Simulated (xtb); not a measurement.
Input for xtb:
```
$ xtb mol.xyz --gfn 2 --chrg 0 --uhf 2 --json

# file mol.xyz
8

C     -0.00063425    -0.00460240     0.76069610
C      0.00063425     0.00460240    -0.76069610
H      0.00531742     1.01117798     1.14976058
H     -0.88580270    -0.51053241     1.13981086
H      0.87762477    -0.52140267     1.14121540
H     -0.00531742    -1.01117798    -1.14976058
H     -0.87762477     0.52140267    -1.14121540
H      0.88580270     0.51053241    -1.13981086
```

With `--uhf 2` this is a triplet, an excited state of ethane (the ground state is a singlet), at a fixed geometry. Electronic smearing spreads the hole evenly over a degenerate pair of orbitals.

What does this run give for the dipole moment, total energy, partial charges in atom order?


| Property | Result |
|---|---|
| dipole moment | 0.00 D |
| total energy | -6.7659 Eh |
| partial charges in atom order | C1 -0.21, C2 -0.21, H3 0.07, H4 0.07, H5 0.07, H6 0.07, H7 0.07, H8 0.07 |
